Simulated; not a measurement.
# Structure relaxation of RbBi

All numbers below come from DFT PBE, scalar-relativistic, plane waves, PAW. Cutoff 420 eV, Γ-centred k mesh, Gaussian smearing, no spin polarisation in the final step.

The start puts RbBi on the nickel arsenide structure type (P6_3/mmc, No. 194), with Rb in place of Ni, Bi in place of As, at a guessed volume.

```xyz
4
Lattice="4.7478 0.0000 0.0000 -2.3739 4.1117 0.0000 0.0000 0.0000 6.7825" Properties=species:S:1:pos:R:3 pbc="T T T"
Rb    0.0000    0.0000    0.0000
Rb    0.0000    0.0000    3.3913
Bi    0.0000    2.7411    1.6956
Bi    2.3739    1.3706    5.0869
```

Steps on the 6×6×4 mesh (4 atoms). 8 of 8 steps are shown, and the free energy counts from the last. Trial steps that were taken back and renewals of the plane-wave basis can be among the rows.

```
step  ΔF (meV/atom) V (Å³/atom) P (GPa)
   1          510.3        33.10    11.62
   2          265.3        37.26     6.61
   3          118.2        41.53     3.41
   4           45.5        45.44     1.22
   5           28.9        48.08    -0.25
   6            7.1        48.08     0.55
   7            0.1        49.13     0.18
   8            0.0        49.13     0.18
```

A final relaxation ran on a 12×12×8 mesh. The relaxed crystal, P6_3/mmc (No. 194):

Space group P6_3/mmc (No. 194). a = 5.794 Å, b = 5.794 Å, c = 6.835 Å, α = 90.00°, β = 90.00°, γ = 120.00°
| atom | site | symmetry | x | y | z |
| --- | --- | --- | --- | --- | --- |
| Rb | 2a | -3m. | 0.0000 | 0.0000 | 0.0000 |
| Bi | 2c | -6m2 | 0.3333 | 0.6667 | 0.2500 |

```json
{
  "Volume per atom": "49.68 Å³",
  "Density": "4.92 g/cm³",
  "Energy over the elements": "0.37 eV/atom",
  "Gap on the 12×12×8 mesh": "0 eV (a metal)"
}
```

The zero of energy is the elements' standard structures at the same level; no fitted shifts are applied.

The final run used a 12×12×8 mesh on its 4-atom cell and 0.10 eV smearing. The k mesh leaves about 4 meV/atom of noise in metals. Spin–orbit coupling is left out.

A structure relaxed within its symmetry needn't be a true minimum.

Cost: 3 runs of about 3.9 core-minutes in all, on Intel Xeon Platinum 8259CL (Skylake/Cascade Lake) (shared hosts).